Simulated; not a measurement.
Breaking the Al1–H2 bond in AlH (multiplicity 1 held). Energies count from the point at 1.662 Å.


Restricted levels (R-, RO-) in cc, def2 and unpolarised 6-31G sets keep to the state of the molecule at rest. Unrestricted levels (U-) break spin symmetry where that is lower. Levels need not reach the same state.

Cores are frozen in the correlated methods.

Codes used: the program with Gaussian orbitals. Each number belongs to the level named beside it.

Question: One of these levels gives 564.3 kJ/mol for the energy at R = 6.648 Å. Name it.
A. U-PBE/cc-pV(T+d)Z
B. R-MP2/cc-pV(T+d)Z
C. R-CCSD(T)/cc-pV(T+d)Z
D. R-HF/cc-pV(T+d)Z

Answer: D, R-HF/cc-pV(T+d)Z. The others give 289.8 (U-PBE/cc-pV(T+d)Z), 413.9 (R-MP2/cc-pV(T+d)Z), 194.7 (R-CCSD(T)/cc-pV(T+d)Z). The R-CCSD(T) value is a failure of the method, not the bond's true energy: on a closed-shell reference at this distance the perturbative triples overshoot and pull the energy far too low, while R-HF and R-MP2 end too high.

Doubts at one or more of the structures used: a restricted determinant that unrestricted orbitals would lower (R-HF/cc-pV(T+d)Z, R-MP2/cc-pV(T+d)Z, R-CCSD(T)/cc-pV(T+d)Z); a spin-contaminated determinant (U-PBE/cc-pV(T+d)Z); other coupled-cluster roots lie near (R-CCSD(T)/cc-pV(T+d)Z); T1 above 0.05 (R-CCSD(T)/cc-pV(T+d)Z).
